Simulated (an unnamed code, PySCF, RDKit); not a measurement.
Complex: C2H4 (SMILES C=C) (first 6 atoms) with C2H4 (SMILES C=C); geometry from B3LYP-D3(BJ)/def2-TZVP, rigid monomers moved along the line of their centres of mass till H5···H12 is 2.90 Å.
(charge 0, multiplicity 1):
```xyz
12

C      0.723     0.105     0.543
C     -0.561    -0.218     0.499
H      1.312     0.218    -0.359
H      1.238     0.271     1.482
H     -1.154    -0.332     1.399
H     -1.074    -0.383    -0.441
C     -0.258     0.710     4.642
C      0.065    -0.574     4.694
H     -0.358     1.236     3.700
H     -0.436     1.288     5.540
H      0.164    -1.098     5.637
H      0.243    -1.155     3.797
```

Counterpoise-corrected where a basis set is named; no monomer relaxation. Rows marked so take none. RDKit's UFF carries no charges.

Rows in STO-3G carry no dispersion term and start afresh at each structure.

Programs: unnamed code (Gaussian basis) for Hartree–Fock, density functionals and correlated methods; PySCF for STO-3G rows; RDKit for the force fields. Values without a source in brackets are computed.

Task: One of these levels gives -0.63 kcal/mol for the interaction energy. Name it.
(A) UFF
(B) r2SCAN/def2-TZVPPD
(C) HF/STO-3G (no counterpoise)

Result: B, r2SCAN/def2-TZVPPD. The others give -1.13 (UFF), 0.08 (HF/STO-3G (no counterpoise))

The unnamed code is a quantum-chemistry and plane-wave program.
